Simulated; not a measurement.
I need a short molecular-dynamics run of H₅OPSi, SMILES OP[SiH3]. Use the program through its Python package. Level of theory: B3LYP, 6-31G* basis, multiplicity 1.

```yaml
atoms:
  - { symbol: O, position_ang: [-1.0514, 0.4096, -1.4935] }
  - { symbol: P, position_ang: [-0.3424, 1.1656, -0.2643] }
  - { symbol: Si, position_ang: [0.4805, -0.6007, 0.8049] }
  - { symbol: H, position_ang: [-1.9844, 0.3451, -1.3234] }
  - { symbol: H, position_ang: [0.8581, 1.5323, -0.9442] }
  - { symbol: H, position_ang: [1.3914, -0.1024, 1.9121] }
  - { symbol: H, position_ang: [1.3189, -1.4388, -0.1228] }
  - { symbol: H, position_ang: [-0.5787, -1.3679, 1.3753] }
```

The script, `md_h5opsi.py`:
```python
import warnings

import dft as az
import numpy as np

warnings.simplefilter("ignore", az.DeckWarning)

geometry_ang = [
    ("O", (-1.0514, 0.4096, -1.4935)),
    ("P", (-0.3424, 1.1656, -0.2643)),
    ("Si", (0.4805, -0.6007, 0.8049)),
    ("H", (-1.9844, 0.3451, -1.3234)),
    ("H", (0.8581, 1.5323, -0.9442)),
    ("H", (1.3914, -0.1024, 1.9121)),
    ("H", (1.3189, -1.4388, -0.1228)),
    ("H", (-0.5787, -1.3679, 1.3753)),
]
mol = az.Crystal.molecule()
for symbol, xyz in geometry_ang:
    mol = mol.atom(symbol, xyz)

setup = (
    mol.calculation()
    .basis(gaussian="6-31G*")
    .functional("B3LYP")
    .md("nve", timestep=0.5, steps=20, temperature=200, initial_velocities="maxwell_boltzmann", seed=82)
)
frames = []
setup.session().plan().execute(on_event=lambda e: frames.append(e["data"]) if e["event"] == "md_step" else None)
print("t (fs)   E_pot (eV)      E_kin (eV)   T (K)   d(0-1) (A)")
for f in frames[::2]:
    xyz = np.array(f["positions_ang"])
    print(f"{f['time_fs']:6.2f} {f['lagrangian_ev']:14.5f} {f['e_kin_ev']:10.5f} {f['temperature_k']:8.1f} {np.linalg.norm(xyz[0] - xyz[1]):9.4f}")
kept = np.array([f["conserved_ev"] for f in frames])
print(f"conserved energy moves by at most {1000 * np.ptp(kept):.3f} meV")
```

```console
$ python md_h5opsi.py
t (fs)   E_pot (eV)      E_kin (eV)   T (K)   d(0-1) (A)
  0.00   -19294.36742    0.15511    200.0    1.6078
  1.00   -19294.37964    0.16729    215.7    1.6140
  2.00   -19294.40083    0.18818    242.6    1.6223
  3.00   -19294.41481    0.20215    260.6    1.6326
  4.00   -19294.42043    0.20804    268.2    1.6446
  5.00   -19294.43157    0.21927    282.7    1.6581
  6.00   -19294.45318    0.24065    310.3    1.6727
  7.00   -19294.47157    0.25875    333.6    1.6880
  8.00   -19294.47081    0.25806    332.7    1.7035
  9.00   -19294.45596    0.24360    314.1    1.7188
 10.00   -19294.44791    0.23562    303.8    1.7336
conserved energy moves by at most 0.582 meV
```

What to keep in mind:
- Total energies depend on the basis set; only differences at equal settings carry meaning.
- The trajectory is only some femtoseconds long, so its temperature is not equilibrated; where the script doesn't relax first, it starts from a rough generated geometry.
- b3lyp holds the VWN-RPA fit, as in Gaussian; the form of ORCA and Turbomole is b3lyp5.
- The temperature counts the internal degrees of freedom alone.
- Finished in 62 s on 1 thread of Arm Neoverse V1 (shared host), peak memory 0.19 GiB.

(Lines on the test bed's own set-up are left out of the output.)
